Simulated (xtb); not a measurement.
**SiHClF (SMILES F[SiH]Cl): GFN2-xTB**

Aim: the vertical ionisation energy of SiHClF at GFN2-xTB, from 2 runs. 

The results are computed with xtb 6.7.1 later snapshot.

**1. Starting point**

SiHClF has 4 atoms, charge 0, and is taken as a doublet. As SMILES, `F[SiH]Cl`. The coordinates come from a GFN2-xTB relaxation.

Bond lengths: F1–Si2 1.620 Å, Si2–Cl3 2.009 Å, Si2–H4 1.445 Å. Angles: F1–Si2–Cl3 105.9°, F1–Si2–H4 102.9°, Cl3–Si2–H4 115.7°.

**2. Energy and one-electron properties at GFN2-xTB**

Contents of detailed.inp:

```
$cube
   step=0.5
$write
   density=true
   spin density=true
$end
```

Contents of struc.tmol:

```
$coord
     -1.876403555447     -0.646872149721      2.007834007415  f
     -0.387185985675     -0.421805768278     -0.656566444740  si
      3.274196175310     -1.032999888765      0.142617630626  cl
     -1.010606634189      2.101677806764     -1.493885193300  h
$end
```

The run is started by

```bash
$ xtb struc.tmol --sp --uhf 1 --gfn2 -I detailed.inp > struc.out 2> xtb.err
```

The log of the run:

```text
* xtb version 6.7.1
[...]
          :  # basis functions                  25          :
[...]
          :  # electrons                        19          :
[...]
          :  Hamiltonian                  GFN2-xTB          :
[...]
          :  net charge                          0          :
          :  unpaired electrons                  1          :
[...]
   *** convergence criteria satisfied after 15 iterations ***
[...]
         ::                     SUMMARY                     ::
         :::::::::::::::::::::::::::::::::::::::::::::::::::::
         :: total energy             -11.564122109227 Eh    ::
         :: gradient norm              0.000160089003 Eh/a0 ::
         :: HOMO-LUMO gap              3.568327950397 eV    ::
         ::.................................................::
         :: SCC energy               -11.592671144103 Eh    ::
         :: -> isotropic ES            0.024040277899 Eh    ::
         :: -> anisotropic ES         -0.001942935982 Eh    ::
         :: -> anisotropic XC         -0.000352342375 Eh    ::
         :: -> dispersion             -0.001982737196 Eh    ::
         :: repulsion energy           0.028549034876 Eh    ::
         :: add. restraining           0.000000000000 Eh    ::
         :: total charge              -0.000000000000 e     ::
         :::::::::::::::::::::::::::::::::::::::::::::::::::::
[...]
        10        1.0000           -0.3218956              -8.7592 (HOMO)
        11                         -0.1907620              -5.1909 (LUMO)
[...]
     #   Z          covCN         q      C6AA      α(0)
     1   9          0.705    -0.256    11.841     4.063
     2  14          2.432     0.476   177.067    29.052
     3  17          0.805    -0.207   105.554    15.717
     4   1          0.923    -0.014     3.311     2.846
[...]
     #   Z sym  total        # sym  WBO       # sym  WBO       # sym  WBO
 ---------------------------------------------------------------------------
     1   9      1.215 --     2      1.121
     2  14      3.161 --     3      1.157     1      1.121     4      0.883
     3  17      1.267 --     2      1.157
     4   1      0.994 --     2      0.883
 ---------------------------------------------------------------------------
[...]
molecular dipole:
                 x           y           z       tot (Debye)
 q only:       -0.367       0.149      -0.835
   full:        0.000       0.314      -0.554       1.617
molecular quadrupole (traceless):
[...]
          | TOTAL ENERGY              -11.564122109227 Eh   |
          | GRADIENT NORM               0.000160089003 Eh/α |
          | HOMO-LUMO GAP               3.568327950397 eV   |
           -------------------------------------------------
[...]
```

Standard error:

```text
normal termination of xtb
```

It took 0.12 s on 1 thread of Arm Neoverse V1, shared host.

Atomic charges (e):

| atom | Mulliken |
| --- | --- |
| F1 | -0.256 |
| Si2 | +0.476 |
| Cl3 | -0.207 |
| H4 | -0.014 |

**3. The singlet cation**

Contents of xcontrol:

```
$cube
   step=0.4
$write
   density=true
   spin density=true
$end
```

Contents of mol.coord:

```
$coord
     -1.876403555447     -0.646872149721      2.007834007415  f
     -0.387185985675     -0.421805768278     -0.656566444740  si
      3.274196175310     -1.032999888765      0.142617630626  cl
     -1.010606634189      2.101677806764     -1.493885193300  h
$end
```

The run is started by

```bash
$ xtb --input xcontrol --chrg 1 --gfn 2 -- mol.coord > xtb.out 2> xtb.err
```

The log of the run:

```text
* xtb version 6.7.1
[...]
          :  # basis functions                  25          :
[...]
          :  # electrons                        18          :
[...]
          :  Hamiltonian                  GFN2-xTB          :
[...]
          :  net charge                          1          :
          :  unpaired electrons                  0          :
[...]
   *** convergence criteria satisfied after 16 iterations ***
[...]
         ::                     SUMMARY                     ::
         :::::::::::::::::::::::::::::::::::::::::::::::::::::
         :: total energy             -11.112463690828 Eh    ::
         :: gradient norm              0.090665963585 Eh/a0 ::
         :: HOMO-LUMO gap              2.898221501124 eV    ::
         ::.................................................::
         :: SCC energy               -11.141012725704 Eh    ::
         :: -> isotropic ES            0.149466067174 Eh    ::
         :: -> anisotropic ES         -0.009063525281 Eh    ::
         :: -> anisotropic XC         -0.009355684371 Eh    ::
         :: -> dispersion             -0.001604639912 Eh    ::
         :: repulsion energy           0.028549034876 Eh    ::
         :: add. restraining           0.000000000000 Eh    ::
         :: total charge               1.000000000000 e     ::
         :::::::::::::::::::::::::::::::::::::::::::::::::::::
[...]
         9        2.0000           -0.6901472             -18.7799 (HOMO)
        10                         -0.5836395             -15.8816 (LUMO)
[...]
     #   Z          covCN         q      C6AA      α(0)
     1   9          0.705    -0.095    10.219     3.775
     2  14          2.432     0.683   168.182    28.314
     3  17          0.805     0.211    92.994    14.752
     4   1          0.923     0.201     1.093     1.635
[...]
     #   Z sym  total        # sym  WBO       # sym  WBO       # sym  WBO
 ---------------------------------------------------------------------------
     1   9      1.444 --     2      1.316
     2  14      3.762 --     3      1.623     1      1.316     4      0.823
     3  17      1.776 --     2      1.623
     4   1      0.960 --     2      0.823
 ---------------------------------------------------------------------------
[...]
molecular dipole:
                 x           y           z       tot (Debye)
 q only:        0.401      -0.022      -0.910
   full:        0.468      -0.350      -1.183       3.354
molecular quadrupole (traceless):
[...]
          | TOTAL ENERGY              -11.112463690828 Eh   |
          | GRADIENT NORM               0.090665963585 Eh/α |
          | HOMO-LUMO GAP               2.898221501124 eV   |
           -------------------------------------------------
[...]
```

Standard error:

```text
normal termination of xtb
```

Wall time 0.13 s (1 thread of Arm Neoverse V1, shared host).

Atomic charges (e):

| atom | Mulliken |
| --- | --- |
| F1 | -0.095 |
| Si2 | +0.683 |
| Cl3 | +0.211 |
| H4 | +0.201 |

**4. Results**

Level: GFN2-xTB.

| quantity | value |
| --- | --- |
| doublet SiHClF: total energy | -11.56412 Eh |
| doublet SiHClF: dipole moment | 1.62 D |
| doublet SiHClF: HOMO energy (partly filled) | -8.76 eV |
| doublet SiHClF: LUMO energy | -5.19 eV |
| doublet SiHClF: dispersion energy | -5.21 kJ/mol |
| doublet SiHClF: mean polarisability (D4 model) | 51.7 bohr³ |
| singlet cation: total energy | -11.11246 Eh |
| singlet cation: HOMO energy | -18.78 eV |
| singlet cation: LUMO energy | -15.88 eV |
| singlet cation: HOMO–LUMO gap | 2.90 eV |
| singlet cation: dispersion energy | -4.21 kJ/mol |
| singlet cation: mean polarisability (D4 model) | 48.5 bohr³ |
| vertical ionisation energy (to the singlet cation) | 12.290 eV |

The vertical ionisation energy comes to 12.29 eV (1186 kJ/mol). Only the singlet of the ionised species was computed; a triplet could lie lower. No empirical shift is applied, and without it xTB methods put this difference several eV too high.
